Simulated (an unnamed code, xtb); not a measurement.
Breaking the C1–H2 bond in CH2 (SMILES [CH2]) (multiplicity 3 held, fragments rigid). Energies count from the point at 1.078 Å.
Geometry at that point (charge 0, multiplicity 3):
| atom | x (Å) | y (Å) | z (Å) |
|---|---|---|---|
| C | -0.0004 | 0.1031 | 0.0000 |
| H | -0.9952 | -0.3128 | 0.0000 |
| H | 0.9974 | -0.3058 | 0.0000 |

Unrestricted levels (U-) break spin symmetry where that is lower. Curves can end on different states.

Cores are frozen in the correlated methods.

Run with the unnamed code (Gaussian orbitals); xtb for the GFN methods. Each number belongs to the level named beside it. The GFN methods have no spin term and hold the electronic entropy of 300 K.

**Question.** One of these levels gives 91.64 kcal/mol for the energy at R = 3.450 Å. Which?
(A) U-MP2/cc-pVDZ
(B) GFN2-xTB
(C) U-HF/cc-pVDZ

**Answer.** C, U-HF/cc-pVDZ. The others give 102.60 (GFN2-xTB), 111.74 (U-MP2/cc-pVDZ)

Doubts at one or more of the structures used: a spin-contaminated determinant (U-HF/cc-pVDZ, U-MP2/cc-pVDZ).

The unnamed code is an electronic-structure program.
